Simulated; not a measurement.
A made-up structure of C₃H₄F (charge +1), singlet:

```csv
atom,x (Å),y (Å),z (Å)
C1,-0.9104,0.8608,0.5107
C2,-0.3412,-0.3671,-0.2255
C3,1.1828,-0.5677,-0.3307
F4,-1.2502,-1.3452,-0.8262
H5,-2.1122,1.0356,0.6037
H6,-0.1575,1.6731,1.0096
H7,1.6505,-1.5324,-0.9089
H8,1.9382,0.2428,0.1672
```

It is relaxed with PBE-D4/def2-SVP and then PBE0-D4/def2-TZVP. Atoms count as bonded within 1.22 times the sum of their covalent radii (H–H: 0.88 Å). The end point is not checked to be a true minimum.

Task: Does its bonding change? (Judge from chemistry; the calculation decides.)

Result: By the calculation: No: no bond forms or breaks.

Where it ends: The first stage lowers the energy by 1.95 eV in 5 steps. It ends as C₃H₄F ([CH2][C]([CH2])[F]), total charge +1:
```xyz
8
angstrom
C -0.8128 0.7685 0.4560
C -0.3047 -0.3279 -0.2013
C 1.0560 -0.5069 -0.2953
F -1.1164 -1.2012 -0.7377
H -1.8859 0.9250 0.5390
H -0.1404 1.4936 0.9014
H 1.4739 -1.3681 -0.8115
H 1.7303 0.2169 0.1494
```

Labels in which every atom is bracketed show which atoms are joined, not bond orders.

For scale, one of the runs: PBE0-D4/def2-TZVP relaxation, 148 basis functions, launched by `dft run in.yaml --threads 2 --pin off --events-out ev --progress --plain --max-ram 4352MiB`. The run took about 14 s on 2 CPU threads of an Arm Neoverse V2 (shared host).
